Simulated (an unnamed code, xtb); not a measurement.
## Two isomers of C5H7F

Structure I: `C[C@@H]1C=C[C@H]1F`, a singlet. Structure II: `FC1CC=CC1`, a singlet. Both are isolated molecules in the gas phase, relaxed with PBE0-D3(BJ)/def2-SVP; the shapes shown needn't be the lowest conformers.

I (Å):

```xyz
13

C     0.6079   -0.8654    2.4208
C     0.1951   -0.7470    0.9678
C    -0.9901   -1.5510    0.4698
C    -0.3155   -2.1540   -0.5202
C     0.9950   -1.5462   -0.1040
F     1.6637   -0.8004   -1.0374
H    -0.1348   -0.3936    3.0827
H     1.5755   -0.3716    2.5997
H     0.7011   -1.9207    2.7234
H     0.1422    0.3099    0.6563
H    -2.0190   -1.6299    0.8334
H    -0.5833   -2.8642   -1.3058
H     1.7144   -2.2601    0.3371
```

II (Å):

```xyz
13

C     0.3014   -1.6402   -0.1901
C     0.5243   -0.2091    0.3061
C     0.1147   -0.2741    1.7505
C    -0.0066   -1.5378    2.1682
C     0.3031   -2.5130    1.0677
F    -0.9449   -1.7162   -0.7820
H     1.0379   -1.9604   -0.9447
H    -0.0694    0.4930   -0.3009
H     1.5823    0.0931    0.2038
H    -0.0328    0.6117    2.3727
H    -0.2684   -1.8427    3.1840
H    -0.4358   -3.3233    0.9606
H     1.2860   -2.9933    1.2241
```

Runs give these differences E(II) − E(I): GFN2-xTB −101.2 kJ/mol; HF/STO-3G −128.8 kJ/mol (at GFN2-xTB geometries); r2SCAN-D4/def2-SVP −104.2 kJ/mol (at GFN2-xTB geometries).

Q: Estimate E(II) − E(I) at the level CCSD(T)/def2-SVP + ΔMP2/def2-TZVPP.

A: Calculated at CCSD(T)/def2-SVP + ΔMP2/def2-TZVPP: E(II) − E(I) = −105.2 kJ/mol, so structure II lies lower.

Level by level:

| level | geometry | E(II) − E(I) (kJ/mol) | departure from the last row (kJ/mol) | job, with rough time for the two |
| --- | --- | --- | --- | --- |
| GFN2-xTB | GFN2-xTB | −101.2 | +4.0 | optimisation |
| HF/STO-3G | GFN2-xTB | −128.8 | −23.6 | single point, 0.65 s |
| r2SCAN-D4/def2-SVP | GFN2-xTB | −104.2 | +1.0 | single point, 3.8 s |
| PBE0-D3(BJ)/def2-SVP | PBE0-D3(BJ)/def2-SVP | −102.3 | +2.9 | optimisation, 64 s |
| HF/def2-SVP | PBE0-D3(BJ)/def2-SVP | −108.2 | −3.0 | part of the CCSD(T) run |
| MP2/def2-SVP | PBE0-D3(BJ)/def2-SVP | −102.8 | +2.4 | part of the CCSD(T) run |
| CCSD(T)/def2-SVP | PBE0-D3(BJ)/def2-SVP | −103.4 | +1.8 | single point |
| CCSD(T)/def2-SVP + ΔMP2/def2-TZVPP | PBE0-D3(BJ)/def2-SVP | −105.2 |  | single point, 53 s |

As drawn, both hold the same kinds of bond in the same numbers. Structure I has 1 methyl group, II 0. Structure I has a 4-membered ring, II a 5-membered ring.

None of the levels shown reverses the order. The largest departure from CCSD(T)/def2-SVP + ΔMP2/def2-TZVPP is that of HF/STO-3G, 23.6 kJ/mol. The last row adds to CCSD(T) the change of the MP2 difference between the two basis sets, here −1.8 kJ/mol.

With thermal terms from frequencies at re-optimised GFN2-xTB minima (ideal gas, soft modes damped towards free rotors, one conformer each, 298.15 K, 1 atm): the zero-point term adds +3.5 kJ/mol; ΔH is −103.3 and ΔG −101.0 kJ/mol.

The correlated steps freeze 6 core orbitals. Mirror images aren't counted in ΔG. Run with the unnamed code, xtb 6.7.1; the last row on 2 threads of Intel(R) Xeon(R) Processor @ 2.70GHz on a shared host.
